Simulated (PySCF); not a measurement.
H3N, charge -1, doublet, at the geometry of the source list (a state made from the parent by changing its charge; the spin is typed, not shown lowest) (in this run its highest filled SCF level lies above zero, so its values depend strongly on the basis, on diffuse functions most of all). Base run: B3LYP/6-31G* run with PySCF.

Geometry (Å):
```xyz
4

N      0.0009    -0.0039     0.2759
H     -0.5812    -0.7424    -0.1005
H     -0.3539     0.8761    -0.0785
H      0.9342    -0.1299    -0.0969
```
Charge -1, spin multiplicity 2.
Orbitals are unrestricted.
All else is at PySCF's defaults.
Base energy -56.37156 Eh.

Each row names what was changed in the base input (with any setting that the change needs).

```
change                                                                            ΔE vs base (mEh)  SCF cycles  <S^2>        outcome
--------------------------------------------------------------------------------  ----------------  ----------  -----  -------------
base                                                                                         0.000           7  0.751      converged
conv_tol_grad = 1e-3                                                                         0.000           7  0.751      converged
init_guess = mod_huckel                                                                      0.000          10  0.751      converged
conv_tol = 1e-4                                                                              0.000           4  0.751      converged
diis = off; damp = 0.3 (with mf.diis_start_cycle = 200; with mf.max_cycle = 150)             0.000          26  0.751      converged
level_shift = 0.3 (with mf.max_cycle = 100)                                                  0.000          11  0.751      converged
DIIS = EDIIS                                                                                     -          50      -  not converged
level_shift = 1.0 (with mf.max_cycle = 100)                                                  0.000          19  0.751      converged
solver = newton                                                                              0.000           -  0.751      converged
init_guess = atom                                                                            0.000           7  0.751      converged
conv_tol = 1e-11                                                                             0.000           9  0.751      converged
diis = off (with mf.max_cycle = 100)                                                             -         100      -  not converged
init_guess = 1e                                                                              0.000          11  0.751      converged
```

Open shells are given as the SCF converged; they aren't shown to be the lowest states, and a large step between rows can be another state.
